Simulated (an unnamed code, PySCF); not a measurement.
Molecule: methanethiol, CH4S, charge 0, multiplicity 1. SMILES: CS
Geometry from a B3LYP-D3(BJ)/def2-TZVP (unnamed code) optimisation:
```xyz
6

C     -0.0402     1.1565     0.0077
S     -0.0524    -0.6664    -0.0048
H      1.2792    -0.8404     0.0008
H     -1.0838     1.4664     0.0045
H      0.4371     1.5427     0.9058
H      0.4463     1.5550    -0.8800
```
Charge 0, spin multiplicity 1.

Wanted: vertical triplet-singlet gap, E(triplet) - E(singlet), in eV. Conventions: non-relativistic; open shells spin-unrestricted; no spin-orbit coupling; each state is the SCF solution reached for its charge and spin; 6-31G* and kin with 6d, 5d where marked; no dispersion term unless named. Ab initio and DFT rows: single points at B3LYP-D3(BJ) geometries (unnamed code). Levels can end on unlike triplets.

```
species            coefficient  E at B3LYP/6-31G* (unnamed code), Eh  E at M06-2X/def2-TZVPD (PySCF), Eh
-----------------  -----------  ------------------------------  ----------------------------------
charge 0, triplet           +1                      -438.50081                          -438.49232
charge 0, singlet           -1                      -438.69821                          -438.68344
```

 1 Eh = 27.2114 eV.

Task: Work the quantity out at each level.

Result: 
- B3LYP/6-31G*: the sum of coefficient times E is 0.19740 Eh, or 5.372 eV. Result: 5.37 eV.
- M06-2X/def2-TZVPD: the sum of coefficient times E is 0.19112 Eh, or 5.201 eV. Result: 5.20 eV.
